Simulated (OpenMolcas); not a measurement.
# CH4Si (SMILES C[SiH]): a chain of runs

Aim: a series of 9 runs (UHF/def2-TZVP, CASSCF(4,4)/def2-TZVP, CASPT2(4,4)/def2-TZVP, CASPT2[IPEA 0](4,4)/def2-TZVP, SC-NEVPT2(4,4)/def2-TZVP, PC-NEVPT2(4,4)/def2-TZVP, MC-PDFT[tPBE](4,4)/def2-TZVP, MC-PDFT[ftPBE](4,4)/def2-TZVP, and more) of CH4Si. 

The results are computed with OpenMolcas 26.06.

**1. The structure to begin with**

CH4Si: 6 atoms, total charge 0, spin state singlet. As SMILES, `C[SiH]`. The C1–H3 distance was set to 2.415 Å, away from the relaxed value. At this shape a bond of the SMILES string is far longer than usual.

Bond lengths: C1–Si2 1.892 Å, C1–H4 1.091 Å, C1–H5 1.098 Å, Si2–H6 1.531 Å. Angles: C1–Si2–H6 94.2°, Si2–C1–H4 113.8°, Si2–C1–H5 109.5°, H4–C1–H5 109.0°.

**2. The energy at UHF/def2-TZVP (run 1)**

step1.input

```
&gateway
baslib=$CurrDir
coord
6
bohr
C      2.23468618    -0.59163734    -1.30771127
Si     4.14482135     0.49646696     1.51289395
H     -2.18622415    -0.77497668    -0.19313001
H      2.81766669    -2.42391580    -2.04980671
H      2.36602215     0.82187780    -2.82043703
H      2.68009463     2.97238613     1.81846266
basis=def2-TZVP
group=NoSym
&seward
&scf
uhf
scramble=0.25
prorbitals=1 2
```

The basis set def2-TZVP is read from a file made from the Basis Set Exchange's data (not shown).

On the command line:

```bash
$ export MOLCAS_MEM=1860
$ pymolcas step1.input > step1.log
```

Log:

```text
--- Start Module: gateway ---
[...]
--- Stop Module: gateway /rc=_RC_ALL_IS_WELL_ ---
--- Start Module: seward ---
[...]
      Basis functions           92
--- Stop Module: seward /rc=_RC_ALL_IS_WELL_ ---
[...]
--- Start Module: scf ---
[...]
       Convergence after  25 Iterations
[...]
::    Total SCF energy                               -328.9667255120
[...]
      Total spin, S                                     0.7421090755
[...]
      Total electronic charge=   24.000000
      Total            charge=   -0.000000
[...]
      Dipole Moment (debye):
      Origin of the operator (angstrom)=    1.7856    0.0889    0.2809
                   X=  3.5070E-01               Y= -1.6623E-01               Z= -4.9761E-01           Total=  6.3106E-01
      Quadrupole Moment (debye*angstrom):
[...]
--- Stop Module: scf /rc=_RC_ALL_IS_WELL_ ---
[...]
```

It took 8.7 s on 1 thread of Intel Xeon 6975P-C (Granite Rapids), shared host; peak memory 0.51 GiB.

**3. A single-point energy at CASSCF(4,4)/def2-TZVP (run 2)**

step2.inp

```
&GATEWAY
 BasLib
 $CurrDir
 Coord
 6
 bohr
 C      2.23468618    -0.59163734    -1.30771127
 Si     4.14482135     0.49646696     1.51289395
 H     -2.18622415    -0.77497668    -0.19313001
 H      2.81766669    -2.42391580    -2.04980671
 H      2.36602215     0.82187780    -2.82043703
 H      2.68009463     2.97238613     1.81846266
 Basis
 def2-TZVP
 Group
 NoSym

&SEWARD

&RASSCF
 FileOrb
 $CurrDir/step1.UnaOrb
 Spin
 1
 Nactel
 4 0 0
 Inactive
 10
 Ras2
 4
 OrbListing
 Few
 OrbAppear
 Compact
```

The basis set def2-TZVP is read from a file made from the Basis Set Exchange's data (not shown).

On the command line:

```bash
$ export MOLCAS_MEM=1860
$ pymolcas step2.inp > step2.log
```

Log:

```text
--- Start Module: gateway ---
[...]
--- Stop Module: gateway /rc=_RC_ALL_IS_WELL_ ---
--- Start Module: seward ---
[...]
      Basis functions           92
--- Stop Module: seward /rc=_RC_ALL_IS_WELL_ ---
[...]
--- Start Module: rasscf ---
[...]
      Number of active orbitals                  4
[...]
      Spin quantum number                      0.0
[...]
      Active orbitals                            4
[...]
      Number of CSFs                            20
[...]
      Number of root(s) required                 1
[...]
      Convergence after 17 iterations
[...]
      printout of CI-coefficients larger than  0.05 for root  1
      energy=    -328.990204
      conf/sym  1111     Coeff  Weight
             1  2200  -0.86639 0.75064
             6  2020   0.43725 0.19119
            10  udud   0.09454 0.00894
            13  02ud  -0.05348 0.00286
            14  0202   0.17655 0.03117
            15  uudd  -0.05207 0.00271
[...]
      Natural orbitals and occupation numbers for root  1
      sym 1:   1.899279   1.583801   0.417470   0.099450
      ************************************************************************************************************************
      *                                                    Final results                                                     *
[...]
::    RASSCF root number  1 Total energy:   -328.99020436
[...]
      Total electronic charge=   24.000000
      Total            charge=   -0.000000
[...]
      Dipole Moment (debye):
      Origin of the operator (angstrom)=    1.7856    0.0889    0.2809
                   X=  4.0618E-01               Y= -8.1793E-02               Z= -6.1782E-01           Total=  7.4389E-01
      Quadrupole Moment (debye*angstrom):
[...]
--- Stop Module: rasscf /rc=_RC_ALL_IS_WELL_ ---
[...]
```

It took 8.4 s on 1 thread of Intel Xeon 6975P-C (Granite Rapids), shared host; peak memory 0.5 GiB.

Runs 3 to 5 aren't shown in full; the table further down has their settings and results.

**4. The energy at PC-NEVPT2(4,4)/def2-TZVP (run 6)**

step6.input

```
&GATEWAY
 BasLib
 $CurrDir
 Coord
 6
 bohr
 C      2.23468618    -0.59163734    -1.30771127
 Si     4.14482135     0.49646696     1.51289395
 H     -2.18622415    -0.77497668    -0.19313001
 H      2.81766669    -2.42391580    -2.04980671
 H      2.36602215     0.82187780    -2.82043703
 H      2.68009463     2.97238613     1.81846266
 Basis
 def2-TZVP
 Group
 NoSym

&SEWARD

&RASSCF
 FileOrb
 $CurrDir/step2.RasOrb
 Spin
 1
 Nactel
 4 0 0
 Inactive
 10
 Ras2
 4
 OrbListing
 Few
 OrbAppear
 Compact

&CASPT2
 PC-NEVPT2
 Frozen
 6
```

The basis set def2-TZVP is read from a file made from the Basis Set Exchange's data (not shown).

On the command line:

```bash
$ export MOLCAS_MEM=1860
$ pymolcas step6.input > step6.log
```

Log:

```text
--- Start Module: gateway ---
[...]
--- Stop Module: gateway /rc=_RC_ALL_IS_WELL_ ---
[...]
      Basis functions           92
[...]
      Number of active orbitals                  4
[...]
      Spin quantum number                      0.0
[...]
      Active orbitals                            4
[...]
      Number of CSFs                            20
[...]
      Number of root(s) required                 1
[...]
      Convergence after  4 iterations
[...]
      printout of CI-coefficients larger than  0.05 for root  1
      energy=    -328.990204
      conf/sym  1111     Coeff  Weight
             1  2200  -0.86639 0.75064
             6  2020   0.43725 0.19119
            10  udud   0.09453 0.00894
            13  02ud  -0.05348 0.00286
            14  0202   0.17655 0.03117
            15  uudd  -0.05207 0.00271
[...]
      Natural orbitals and occupation numbers for root  1
      sym 1:   1.899279   1.583802   0.417469   0.099451
      ************************************************************************************************************************
      *                                                    Final results                                                     *
[...]
::    RASSCF root number  1 Total energy:   -328.99020436
[...]
      Total electronic charge=   24.000000
      Total            charge=   -0.000000
[...]
      Dipole Moment (debye):
      Origin of the operator (angstrom)=    1.7856    0.0889    0.2809
                   X=  4.0610E-01               Y= -8.1834E-02               Z= -6.1781E-01           Total=  7.4384E-01
      Quadrupole Moment (debye*angstrom):
[...]
      E2 (Variational):          -0.2250514765
[...]
      E2 (Variational):          -0.2248529227
      Total energy:            -329.2150572831
[...]
      Reference weight:           0.91959
[...]
::    PC-NEVPT2 Root  1     Total energy:   -329.21525584
[...]
```

It took 5.4 s on 1 thread of Intel Xeon 6975P-C (Granite Rapids), shared host; peak memory 0.51 GiB.

Runs 7 to 8 aren't shown in full; the table further down has their settings and results.

**5. A single-point energy at MRCI(4,4)/def2-TZVP (run 9)**

step9.input

```
* CH4Si MRCI

&GATEWAY
  BasLib=$CurrDir
  Coord
  6
  bohr
  C      2.23468618    -0.59163734    -1.30771127
  Si     4.14482135     0.49646696     1.51289395
  H     -2.18622415    -0.77497668    -0.19313001
  H      2.81766669    -2.42391580    -2.04980671
  H      2.36602215     0.82187780    -2.82043703
  H      2.68009463     2.97238613     1.81846266
  Basis=def2-TZVP
  Group=NoSym

&SEWARD

&RASSCF
  FileOrb=$CurrDir/step2.RasOrb
  Spin=1
  Nactel=4 0 0
  Inactive=10
  Ras2=4
  OrbListing=Few
  OrbAppear=Compact

&MOTRA
  LumOrb
  Frozen=6

&GUGA
  Electrons=12
  Spin=1
  Inactive=4
  Active=4
  CIAll=1

&MRCI
  SDCI
```

The basis set def2-TZVP is read from a file made from the Basis Set Exchange's data (not shown).

On the command line:

```bash
$ export MOLCAS_MEM=1860
$ pymolcas step9.input > step9.log
```

Log:

```text
--- Start Module: gateway ---
[...]
      Basis functions           92
[...]
      Number of active orbitals                  4
[...]
      Spin quantum number                      0.0
[...]
      Active orbitals                            4
[...]
      Number of CSFs                            20
[...]
      Number of root(s) required                 1
[...]
      Convergence after  4 iterations
[...]
      printout of CI-coefficients larger than  0.05 for root  1
      energy=    -328.990204
      conf/sym  1111     Coeff  Weight
             1  2200  -0.86639 0.75064
             6  2020   0.43725 0.19119
            10  udud   0.09453 0.00894
            13  02ud  -0.05348 0.00286
            14  0202   0.17655 0.03117
            15  uudd  -0.05207 0.00271
[...]
      Natural orbitals and occupation numbers for root  1
      sym 1:   1.899279   1.583802   0.417469   0.099451
      ************************************************************************************************************************
      *                                                    Final results                                                     *
[...]
::    RASSCF root number  1 Total energy:   -328.99020436
[...]
      Dipole Moment (debye):
      Origin of the operator (angstrom)=    1.7856    0.0889    0.2809
                   X=  4.0610E-01               Y= -8.1834E-02               Z= -6.1781E-01           Total=  7.4384E-01
      Quadrupole Moment (debye*angstrom):
[...]
--- Start Module: guga ---
[...]
       (But an ACPF correction will be computed)
       USE THE DEFAULT ACPF G-VALUE GFAC=  0.16666666666666666
[...]
                      CI ENERGY:  -329.23412272
[...]
                ACPF CORRECTION:    -0.02242769
[...]
     ACPF CORRECTION:     -0.02242769
[...]
  CI State   1     Total energy:   -329.23412272     QDav:     -0.02741742     QACPF:     -0.02242769
[...]
```

Run time: 68 s. Hardware: 1 thread of Intel Xeon 6975P-C (Granite Rapids), shared host; peak memory 0.51 GiB.

**6. Overview of the runs**

```tsv
run	level	scramble	active rule	energy (Eh)	dipole moment (D) of the reference	wall time
1	UHF/def2-TZVP	0.25	–	-328.966726	0.63	8.7 s
2	CASSCF(4,4)/def2-TZVP	–	uhf natural orbitals	-328.990204	0.74	8.4 s
3	CASPT2(4,4)/def2-TZVP	–	uhf natural orbitals	-329.222130	0.74	5.7 s
4	CASPT2[IPEA 0](4,4)/def2-TZVP	–	uhf natural orbitals	-329.225723	0.74	5.7 s
5	SC-NEVPT2(4,4)/def2-TZVP	–	uhf natural orbitals	-329.215057	0.74	5.4 s
6	PC-NEVPT2(4,4)/def2-TZVP	–	uhf natural orbitals	-329.215256	0.74	5.4 s
7	MC-PDFT[tPBE](4,4)/def2-TZVP	–	uhf natural orbitals	-329.575263	0.74	5.4 s
8	MC-PDFT[ftPBE](4,4)/def2-TZVP	–	uhf natural orbitals	-329.666737	0.74	5.4 s
9	MRCI(4,4)/def2-TZVP	–	uhf natural orbitals	-329.234123	0.74	68 s
```

**7. What came out**

| quantity | value |
| --- | --- |
| run 9, MRCI(4,4)/def2-TZVP: total energy | -329.23412 Eh |
| run 9, MRCI(4,4)/def2-TZVP: dipole moment (CASSCF density) | 0.74 D |

What this shows: Below the UHF energy at the same shape and in the same basis (def2-TZVP): CASSCF(4,4) -23.5 mEh; CASPT2(4,4) -255.4 mEh; CASPT2[IPEA 0](4,4) -259.0 mEh; SC-NEVPT2(4,4) -248.3 mEh; PC-NEVPT2(4,4) -248.5 mEh; MRCI(4,4) -267.4 mEh. Active-space methods hold only the correlation inside their space unless a perturbation or CI step follows. Spin contamination of the reference: run 1 ⟨S²⟩ = 1.29. Where it is this large, the reference is a mixture of spin states, and values that rest on it are in doubt. All runs together took 2 min, the longest 68 s.
